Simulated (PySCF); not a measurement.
Gas-phase reaction: (CH3)2NH + 4 CN + C4H8 (1-butene) = 5 CH3CN

Energies from PySCF, thermal terms from the rigid-rotor harmonic-oscillator model, ideal gas at 1 bar. † marks an energy on the PBE0/def2-TZVP geometry and frequencies. Open shells (unrestricted): CN (multiplicity 2); the rest are closed-shell singlets.

```json
[
 {"level": "PBE/def2-TZVP†", "ΔH°(298 K), kJ": "-1390"},
 {"level": "PBE0/def2-QZVP†", "ΔH°(298 K), kJ": "-1433"},
 {"level": "r2SCAN/def2-TZVP†", "ΔH°(298 K), kJ": "[?]"},
 {"level": "LDA/def2-TZVP†", "ΔH°(298 K), kJ": "-1488"},
 {"level": "ωB97X-V/def2-TZVP†", "ΔH°(298 K), kJ": "[?]"}
]
```

Task: Fill in the missing entries.

Result: 
- r2SCAN/def2-TZVP†, ΔH°(298 K), kJ: -1381
- ωB97X-V/def2-TZVP†, ΔH°(298 K), kJ: -1470
